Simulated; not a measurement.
Molecular dynamics of F$_{2}$H$_{2}$Si

The input (input.yaml):

```yaml
crystal:
  periodic: [false, false, false]
  atoms:
    - { symbol: Si, position_ang: [-0.012063, -0.021436, 0.017771] }
    - { symbol: H, position_ang: [0.021706, 0.037376, 1.509743] }
    - { symbol: F, position_ang: [1.518002, -0.002807, -0.534371] }
    - { symbol: F, position_ang: [-0.760863, 1.312887, -0.534665] }
    - { symbol: H, position_ang: [-0.703982, -1.22002, -0.543678] }
basis:
  gaussian: { orbitals: def2-SVP }
hamiltonian:
  xc: pbe
  dispersion: d4
md:
  timestep: 0.5
  n_steps: 250
  ensemble: nve
  temperature: 500.0
  initial_velocities: maxwell_boltzmann
  seed: 720431
```

Command:

```bash
$ dft run input.yaml --threads 1 --pin off --max-ram 2048MiB --backend cpu --events-out ev --progress --plain --runs-dir out
```

It starts from a relaxed structure.

Output, in part (one step line in 5, the closing report, with atoms numbered from 0):

```
md step     0: t =     0.00 fs  T =   500.0 K  F+E_penalty+E_count = -13330.67689144 eV  E_kin = 0.193890 eV  conserved = -13330.48300144 eV  (24 SCF iters)
md step     5: t =     2.50 fs  T =   348.3 K  F+E_penalty+E_count = -13330.61757512 eV  E_kin = 0.135058 eV  conserved = -13330.48251733 eV  (26 SCF iters)
md step    10: t =     5.00 fs  T =   247.0 K  F+E_penalty+E_count = -13330.57827797 eV  E_kin = 0.095780 eV  conserved = -13330.48249832 eV  (27 SCF iters)
md step    15: t =     7.50 fs  T =   237.8 K  F+E_penalty+E_count = -13330.57501658 eV  E_kin = 0.092198 eV  conserved = -13330.48281831 eV  (26 SCF iters)
md step    20: t =    10.00 fs  T =    96.3 K  F+E_penalty+E_count = -13330.51973718 eV  E_kin = 0.037360 eV  conserved = -13330.48237741 eV  (27 SCF iters)
md step    25: t =    12.50 fs  T =   151.4 K  F+E_penalty+E_count = -13330.54113370 eV  E_kin = 0.058716 eV  conserved = -13330.48241742 eV  (26 SCF iters)
md step    30: t =    15.00 fs  T =   354.1 K  F+E_penalty+E_count = -13330.62029023 eV  E_kin = 0.137332 eV  conserved = -13330.48295806 eV  (26 SCF iters)
md step    35: t =    17.50 fs  T =   312.2 K  F+E_penalty+E_count = -13330.60357095 eV  E_kin = 0.121054 eV  conserved = -13330.48251676 eV  (26 SCF iters)
md step    40: t =    20.00 fs  T =   316.4 K  F+E_penalty+E_count = -13330.60526561 eV  E_kin = 0.122693 eV  conserved = -13330.48257258 eV  (27 SCF iters)
md step    45: t =    22.50 fs  T =   338.1 K  F+E_penalty+E_count = -13330.61401887 eV  E_kin = 0.131122 eV  conserved = -13330.48289717 eV  (27 SCF iters)
md step    50: t =    25.00 fs  T =   137.2 K  F+E_penalty+E_count = -13330.53564640 eV  E_kin = 0.053211 eV  conserved = -13330.48243535 eV  (26 SCF iters)
md step    55: t =    27.50 fs  T =    65.2 K  F+E_penalty+E_count = -13330.50766862 eV  E_kin = 0.025281 eV  conserved = -13330.48238718 eV  (27 SCF iters)
md step    60: t =    30.00 fs  T =   159.0 K  F+E_penalty+E_count = -13330.54447801 eV  E_kin = 0.061648 eV  conserved = -13330.48282995 eV  (26 SCF iters)
md step    65: t =    32.50 fs  T =   114.7 K  F+E_penalty+E_count = -13330.52689706 eV  E_kin = 0.044490 eV  conserved = -13330.48240748 eV  (26 SCF iters)
md step    70: t =    35.00 fs  T =   219.9 K  F+E_penalty+E_count = -13330.56776189 eV  E_kin = 0.085264 eV  conserved = -13330.48249799 eV  (26 SCF iters)
md step    75: t =    37.50 fs  T =   405.1 K  F+E_penalty+E_count = -13330.64000761 eV  E_kin = 0.157078 eV  conserved = -13330.48292975 eV  (26 SCF iters)
md step    80: t =    40.00 fs  T =   336.9 K  F+E_penalty+E_count = -13330.61320668 eV  E_kin = 0.130658 eV  conserved = -13330.48254851 eV  (26 SCF iters)
md step    85: t =    42.50 fs  T =   294.5 K  F+E_penalty+E_count = -13330.59670786 eV  E_kin = 0.114207 eV  conserved = -13330.48250060 eV  (26 SCF iters)
md step    90: t =    45.00 fs  T =   312.7 K  F+E_penalty+E_count = -13330.60416205 eV  E_kin = 0.121266 eV  conserved = -13330.48289617 eV  (22 SCF iters)
md step    95: t =    47.50 fs  T =   141.0 K  F+E_penalty+E_count = -13330.53705107 eV  E_kin = 0.054679 eV  conserved = -13330.48237214 eV  (27 SCF iters)
md step   100: t =    50.00 fs  T =   158.9 K  F+E_penalty+E_count = -13330.54404007 eV  E_kin = 0.061607 eV  conserved = -13330.48243353 eV  (27 SCF iters)
md step   105: t =    52.50 fs  T =   331.3 K  F+E_penalty+E_count = -13330.61135760 eV  E_kin = 0.128484 eV  conserved = -13330.48287336 eV  (26 SCF iters)
md step   110: t =    55.00 fs  T =   316.6 K  F+E_penalty+E_count = -13330.60529760 eV  E_kin = 0.122790 eV  conserved = -13330.48250797 eV  (26 SCF iters)
md step   115: t =    57.50 fs  T =   366.7 K  F+E_penalty+E_count = -13330.62472377 eV  E_kin = 0.142189 eV  conserved = -13330.48253455 eV  (27 SCF iters)
md step   120: t =    60.00 fs  T =   445.5 K  F+E_penalty+E_count = -13330.65572085 eV  E_kin = 0.172751 eV  conserved = -13330.48297020 eV  (26 SCF iters)
md step   125: t =    62.50 fs  T =   253.5 K  F+E_penalty+E_count = -13330.58075537 eV  E_kin = 0.098303 eV  conserved = -13330.48245274 eV  (27 SCF iters)
md step   130: t =    65.00 fs  T =   164.2 K  F+E_penalty+E_count = -13330.54614590 eV  E_kin = 0.063688 eV  conserved = -13330.48245776 eV  (27 SCF iters)
md step   135: t =    67.50 fs  T =   196.1 K  F+E_penalty+E_count = -13330.55886265 eV  E_kin = 0.076047 eV  conserved = -13330.48281519 eV  (27 SCF iters)
md step   140: t =    70.00 fs  T =    85.9 K  F+E_penalty+E_count = -13330.51570729 eV  E_kin = 0.033303 eV  conserved = -13330.48240384 eV  (28 SCF iters)
md step   145: t =    72.50 fs  T =   135.3 K  F+E_penalty+E_count = -13330.53488849 eV  E_kin = 0.052474 eV  conserved = -13330.48241404 eV  (27 SCF iters)
md step   150: t =    75.00 fs  T =   322.4 K  F+E_penalty+E_count = -13330.60793685 eV  E_kin = 0.125021 eV  conserved = -13330.48291590 eV  (26 SCF iters)
md step   155: t =    77.50 fs  T =   285.6 K  F+E_penalty+E_count = -13330.59324540 eV  E_kin = 0.110736 eV  conserved = -13330.48250957 eV  (27 SCF iters)
md step   160: t =    80.00 fs  T =   299.4 K  F+E_penalty+E_count = -13330.59863905 eV  E_kin = 0.116088 eV  conserved = -13330.48255123 eV  (23 SCF iters)
md step   165: t =    82.50 fs  T =   340.2 K  F+E_penalty+E_count = -13330.61485225 eV  E_kin = 0.131933 eV  conserved = -13330.48291892 eV  (26 SCF iters)
md step   170: t =    85.00 fs  T =   145.3 K  F+E_penalty+E_count = -13330.53880932 eV  E_kin = 0.056363 eV  conserved = -13330.48244653 eV  (27 SCF iters)
md step   175: t =    87.50 fs  T =    73.3 K  F+E_penalty+E_count = -13330.51079789 eV  E_kin = 0.028409 eV  conserved = -13330.48238865 eV  (27 SCF iters)
md step   180: t =    90.00 fs  T =   173.2 K  F+E_penalty+E_count = -13330.55000228 eV  E_kin = 0.067178 eV  conserved = -13330.48282431 eV  (25 SCF iters)
md step   185: t =    92.50 fs  T =   145.0 K  F+E_penalty+E_count = -13330.53864875 eV  E_kin = 0.056234 eV  conserved = -13330.48241482 eV  (26 SCF iters)
md step   190: t =    95.00 fs  T =   263.6 K  F+E_penalty+E_count = -13330.58474982 eV  E_kin = 0.102221 eV  conserved = -13330.48252884 eV  (26 SCF iters)
md step   195: t =    97.50 fs  T =   437.8 K  F+E_penalty+E_count = -13330.65273591 eV  E_kin = 0.169785 eV  conserved = -13330.48295111 eV  (26 SCF iters)
md step   200: t =   100.00 fs  T =   344.3 K  F+E_penalty+E_count = -13330.61602460 eV  E_kin = 0.133506 eV  conserved = -13330.48251879 eV  (27 SCF iters)
md step   205: t =   102.50 fs  T =   295.4 K  F+E_penalty+E_count = -13330.59703279 eV  E_kin = 0.114541 eV  conserved = -13330.48249217 eV  (26 SCF iters)
md step   210: t =   105.00 fs  T =   313.4 K  F+E_penalty+E_count = -13330.60439747 eV  E_kin = 0.121512 eV  conserved = -13330.48288555 eV  (28 SCF iters)
md step   215: t =   107.50 fs  T =   136.3 K  F+E_penalty+E_count = -13330.53523407 eV  E_kin = 0.052839 eV  conserved = -13330.48239507 eV  (27 SCF iters)
md step   220: t =   110.00 fs  T =   123.1 K  F+E_penalty+E_count = -13330.53014648 eV  E_kin = 0.047725 eV  conserved = -13330.48242109 eV  (27 SCF iters)
md step   225: t =   112.50 fs  T =   263.6 K  F+E_penalty+E_count = -13330.58504331 eV  E_kin = 0.102202 eV  conserved = -13330.48284163 eV  (26 SCF iters)
md step   230: t =   115.00 fs  T =   241.6 K  F+E_penalty+E_count = -13330.57615276 eV  E_kin = 0.093697 eV  conserved = -13330.48245527 eV  (26 SCF iters)
md step   235: t =   117.50 fs  T =   327.0 K  F+E_penalty+E_count = -13330.60929326 eV  E_kin = 0.126796 eV  conserved = -13330.48249679 eV  (27 SCF iters)
md step   240: t =   120.00 fs  T =   473.4 K  F+E_penalty+E_count = -13330.66655247 eV  E_kin = 0.183564 eV  conserved = -13330.48298800 eV  (26 SCF iters)
md step   245: t =   122.50 fs  T =   329.6 K  F+E_penalty+E_count = -13330.61035586 eV  E_kin = 0.127820 eV  conserved = -13330.48253537 eV  (26 SCF iters)
md step   250: t =   125.00 fs  T =   225.3 K  F+E_penalty+E_count = -13330.56984140 eV  E_kin = 0.087350 eV  conserved = -13330.48249108 eV  (22 SCF iters)
Total energy: -13330.56986662 eV, -489.8894068134 hartree
Atom 0 at    -0.013245    -0.027256     0.025418 Å, force    -0.984459    -1.234365    -0.551895 eV/Å
Atom 1 at     0.102313     0.028827     1.464906 Å, force    -0.164753    -0.000779     0.982737 eV/Å
Atom 2 at     1.469086     0.026956    -0.534819 Å, force     1.565999    -0.140044    -0.594462 eV/Å
Atom 3 at    -0.713456     1.294155    -0.541747 Å, force    -0.691560     0.808651    -0.211753 eV/Å
Atom 4 at    -0.723224    -1.257208    -0.569976 Å, force     0.274773     0.566537     0.375373 eV/Å
Dipole moment:    -0.126375    -0.203089     0.196496 e Å
```

The run went to its last step. The conserved energy stayed within 0.16 meV per atom of its start (net change 0.1 meV per atom), so the integration is sound. Over the second half the temperature averaged 0.49 of the 500 K drawn at the start: a run that starts near a minimum puts about half its kinetic energy into the potential. A run of 0.12 ps of so small a system gives no equilibrium averages.

The same pairs are bonded in the first frame and the last. Pairs count as bonded within 1.25 times the sum of covalent radii (0.12 Å more for H–H).

Last frame:

```xyz
5
Properties=species:S:1:pos:R:3
Si -0.013 -0.027 0.025
H 0.102 0.029 1.465
F 1.469 0.027 -0.535
F -0.714 1.294 -0.542
H -0.723 -1.257 -0.570
```

Time of the run: 4.4 min on 1 thread of Arm Neoverse V1, on a shared host, peak memory 0.092 GiB.
